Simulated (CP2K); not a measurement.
**CN (SMILES [C]#N) at GFN2-xTB**

Aim: the vertical ionisation energy of CN at GFN2-xTB, from 2 runs. 

Program for the calculation: CP2K 2026.2.

5 further runs of the same task are left out: 5 set aside as unsound or not needed.

**1. The molecule**

The species is CN (2 atoms), meant as a doublet with charge 0. SMILES: `[C]#N`. The coordinates come from a PBE0-D4/def2-TZVP relaxation.

Bond lengths: C1–N2 1.160 Å.

**2. The energy at GFN2-xTB**

The input, calc.inp:

```
&GLOBAL
   PROJECT_NAME calc
   RUN_TYPE ENERGY
   PRINT_LEVEL MEDIUM
&END GLOBAL

&FORCE_EVAL
   METHOD QUICKSTEP
   &DFT
      MULTIPLICITY 2
      LSD T
      # Quickstep
      &QS
         METHOD XTB
         EPS_DEFAULT 1.0E-10
         &XTB
            GFN_TYPE TBLITE
            &TBLITE
               METHOD GFN2
            &END TBLITE
            CHECK_ATOMIC_CHARGES F
         &END XTB
      &END QS
      # cluster boundary conditions
      &POISSON
         PERIODIC NONE
         POISSON_SOLVER ANALYTIC
      &END POISSON
      # SCF settings
      &SCF
         SCF_GUESS ATOMIC
         EPS_SCF 1.0E-06
         MAX_SCF 150
         ADDED_MOS 8
         &DIAGONALIZATION
            ALGORITHM STANDARD
         &END DIAGONALIZATION
         &MIXING
            METHOD DIRECT_P_MIXING
            ALPHA 0.4
         &END MIXING
         &SMEAR ON
            METHOD FERMI_DIRAC
            ELECTRONIC_TEMPERATURE [K] 300
         &END SMEAR
      &END SCF
      &PRINT
         &MOMENTS
            PERIODIC F
            REFERENCE COM
            MAX_MOMENT 1
         &END MOMENTS
         &MO ON
            ENERGIES T
            OCCUPATION_NUMBERS T
            NDIGITS 6
            &EACH
               QS_SCF 0
            &END EACH
            ADD_LAST NUMERIC
         &END MO
         &HIRSHFELD OFF
         &END HIRSHFELD
      &END PRINT
   &END DFT
   &SUBSYS
      # vacuum box
      &CELL
         ABC 9 8.3 8.5
         PERIODIC NONE
      &END CELL
      &COORD
         C      0.495600    -0.160400     0.255200
         N     -0.495600     0.160400    -0.255200
      &END COORD
      &TOPOLOGY
         &CENTER_COORDINATES
         &END CENTER_COORDINATES
      &END TOPOLOGY
   &END SUBSYS
&END FORCE_EVAL
```

On the command line:

```bash
$ OMP_NUM_THREADS=1 cp2k.psmp -i calc.inp > calc.out 2>&1
```

Standard output:

```text
CP2K| version string:                                       CP2K version 2026.2
[...]
 GLOBAL| Method name                                                        CP2K
[...]
 GLOBAL| Run type                                                         ENERGY
[...]
 *** WARNING in qs_environment.F:2191 :: More ADDED_MOs requested for beta ***
 *** spin than available.                                                  ***
[...]
                             - Atoms:                                          2
[...]
                             - Spherical basis functions:                      8
[...]
 Number of electrons:                                                          5
[...]
  *** SCF run converged in    15 steps ***
[...]
  Fermi energy:                                                -0.43339587775054
[...]
 TB_DIPOLE| Moment [Debye]          0.21447929      -0.06941581       0.11044212
 TB_DIPOLE| Derivative [a.u.]       0.00000000       0.00000000       0.00000000
[...]
 ENERGY| Total FORCE_EVAL ( QS ) energy [hartree]             -4.901242962189775
[...]
```

Run time: 0.91 s. Hardware: 1 thread of Intel Xeon 6975P-C (Granite Rapids), shared host; peak memory 0.18 GiB.

**3. The singlet cation, same level**

The input, run.inp:

```
&FORCE_EVAL
  METHOD Quickstep
  &DFT
    CHARGE 1
    MULTIPLICITY 1
    &QS
      METHOD XTB
      EPS_DEFAULT 1.0E-10
      &XTB
        GFN_TYPE TBLITE
        &TBLITE
          METHOD GFN2
        &END TBLITE
        CHECK_ATOMIC_CHARGES F
      &END XTB
    &END QS
    &POISSON
      PERIODIC NONE
      POISSON_SOLVER ANALYTIC
    &END POISSON
    &SCF
      SCF_GUESS ATOMIC
      EPS_SCF 1.0E-06
      MAX_SCF 150
      ADDED_MOS 2
      &DIAGONALIZATION
        ALGORITHM STANDARD
      &END DIAGONALIZATION
      &MIXING
        METHOD DIRECT_P_MIXING
        ALPHA 0.4
      &END MIXING
    &END SCF
    &PRINT
      &MOMENTS
        PERIODIC F
        REFERENCE COM
        MAX_MOMENT 1
      &END MOMENTS
      &MO ON
        ENERGIES T
        OCCUPATION_NUMBERS T
        NDIGITS 6
        &EACH
          QS_SCF 0
        &END EACH
        ADD_LAST NUMERIC
      &END MO
      &HIRSHFELD OFF
      &END HIRSHFELD
    &END PRINT
  &END DFT
  &SUBSYS
    &CELL
      ABC [angstrom] 9 8.3 8.5
      PERIODIC NONE
    &END CELL
    &COORD
      C      0.495600    -0.160400     0.255200
      N     -0.495600     0.160400    -0.255200
    &END COORD
    &TOPOLOGY
      &CENTER_COORDINATES
      &END CENTER_COORDINATES
    &END TOPOLOGY
  &END SUBSYS
&END FORCE_EVAL

&GLOBAL
  PROJECT_NAME run
  RUN_TYPE ENERGY
  PRINT_LEVEL MEDIUM
&END GLOBAL
```

On the command line:

```bash
$ OMP_NUM_THREADS=1 cp2k.psmp -i run.inp > run.out 2>&1
```

Standard output:

```text
CP2K| version string:                                       CP2K version 2026.2
[...]
 GLOBAL| Method name                                                        CP2K
[...]
 GLOBAL| Run type                                                         ENERGY
[...]
                             - Atoms:                                          2
[...]
                             - Spherical basis functions:                      8
[...]
 Number of electrons:                                                          8
[...]
  *** SCF run converged in    17 steps ***
[...]
  Fermi energy:                                                -0.89505853485195
[...]
 TB_DIPOLE| Moment [Debye]          0.00090968      -0.00029442       0.00046842
 TB_DIPOLE| Derivative [a.u.]       0.00000000       0.00000000       0.00000000
[...]
 ENERGY| Total FORCE_EVAL ( QS ) energy [hartree]             -4.245998484433844
[...]
```

Wall time 0.97 s (1 thread of Intel Xeon 6975P-C (Granite Rapids), shared host); peak memory 0.19 GiB.

**4. What came out**

Level: GFN2-xTB.

```
                                             quantity        value
                             doublet CN: total energy  -4.90124 Eh
doublet CN: dipole moment (from atomic charges alone)       0.25 D
       doublet CN: HOMO energy (highest over α and β)    -12.15 eV
        doublet CN: LUMO energy (lowest over α and β)    -11.43 eV
                         singlet cation: total energy  -4.24600 Eh
                          singlet cation: HOMO energy    -26.24 eV
                          singlet cation: LUMO energy    -23.44 eV
                        singlet cation: HOMO–LUMO gap      2.80 eV
   vertical ionisation energy (to the singlet cation)    17.830 eV
```

Removing an electron at fixed nuclei costs 17.83 eV (1720 kJ/mol). Only the singlet of the ionised species was computed; a triplet could lie lower. No empirical shift is applied, and without it xTB methods put this difference several eV too high. The dipole (doublet CN) comes from point charges on the atoms alone, without atomic dipoles, so it is partial.
